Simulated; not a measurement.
Input for the program: R-B2PLYP/def2-TZVPPD on NH3 (SMILES N) with ghost functions. Files ending in .json are basis or fitting sets from the Basis Set Exchange.

Input:
```yaml
crystal:
  periodic: [false, false, false]
  atoms:
    - {symbol: N, position_ang: [0.53122399, -0.74494698, 3.07073120]}
    - {symbol: H, position_ang: [1.38666430, -0.19615997, 3.02316728]}
    - {symbol: H, position_ang: [0.07825889, -0.56167718, 3.96121358]}
    - {symbol: H, position_ang: [0.76564514, -1.72999248, 3.01548682]}
basis:
  gaussian:
    orbitals: def2-TZVPPD.json
    ghost_atoms:
      - {symbol: F, position_ang: [0.88015887, 1.42083704, 1.16466787]}
      - {symbol: In, position_ang: [-0.72704925, 0.27460369, 1.39663289]}
      - {symbol: Cl, position_ang: [-2.20336360, 1.29155318, 2.95065230]}
      - {symbol: H, position_ang: [-1.21903755, -0.78506614, 0.15777114]}
hamiltonian:
  xc: {name: B2PLYP}
magnetization: {spin_polarized: false}
correlation: {electrons: outside_noble_gas}
scf: {lower_state_search: off}
```

It printed:

```
WARN dft: RAYON_NUM_THREADS=1 ignored (pool sized by the plan → 1); use --threads N
Functional definition: B2PLYP
these checks for a lower state are left out or cut short: stability, starts, cluster_reference, orbital_swaps, neighbouring_geometries, increment
integrals: 0.56 GiB planned
1483 factors; integrals over basis functions are off by at most 9.4e-4 eV
mean field: 1.09 GiB planned
mean field evaluation 1: about -1532.7107 eV, gradient 4.5e1 eV
mean field evaluation 2: about -1532.7104 eV, gradient 4.5e1 eV
mean field evaluation 4: about -1536.4057 eV, gradient 1.6e0 eV
mean field evaluation 8: about -1536.4120 eV, gradient 1.7e-2 eV
mean field evaluation 16: about -1536.4120 eV, gradient 2.9e-6 eV
mean field -1536.41195268 eV, -56.4620978437 hartree, gradient 2.9e-6 eV, S^2 0.000000; 0 other end points of the search recorded, 0 dependent functions left out
1 core orbitals not correlated
reference -1536.41207817 eV, -56.4621024552 hartree; 4, 4 occupied and 247, 247 virtual orbitals, 1483 factors
second order -7.71758409 eV of doubles, -0.00000000 eV of singles
Total energy: -1538.49582587 eV, -56.5386787709 hartree
Checks for a lower state left out: stability, starts, cluster_reference, orbital_swaps, neighbouring_geometries, increment
```

Self-consistency was reached.

Cost: roughly 7 core-seconds.
